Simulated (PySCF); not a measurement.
Isomers of [C4H6O]+ (charge +1 and doublet state), one GFN2-xTB conformer each. Single-point energies are computed at B3LYP/pcH-1 (PySCF, gas phase, no added dispersion term), electronic only. GFN2-xTB treats the open shell by occupation alone, and not every SCF solution was tested for stability.

| SMILES | GFN2-xTB relative energy (kJ/mol) |
| --- | --- |
| [O+]=C1CCC1 | 0.0 |
| [CH+]=[C]CCO | 151.1 |

Conformers: `[CH+:1]=[C:2][CH2:3][CH2:4][OH:5]` (charge +1 and doublet state) with C2–C3–C4–O5 66°, C3–C4–O5–H 89°.

Problem. What does B3LYP/pcH-1 give for the same structures?

Solution. 
```json
{"SMILES": "[O+]=C1CCC1", "B3LYP/pcH-1 E (Eh)": "-230.90151", "B3LYP/pcH-1 (kJ/mol)": "0.0", "GFN2-xTB (kJ/mol)": "0.0", "point group": "C2v"}
{"SMILES": "[CH+]=[C]CCO", "B3LYP/pcH-1 E (Eh)": "-230.85382", "B3LYP/pcH-1 (kJ/mol)": "125.2", "GFN2-xTB (kJ/mol)": "151.1", "point group": "C1"}
```

Both levels put the same isomer lowest. As drawn, the lower has a four-membered ring, which the higher lacks; the higher has an O–H bond, which the lower lacks.

Two timed runs behind this (inputs of 11 atoms) took 19 s of wall time each, on one thread (processor not recorded).
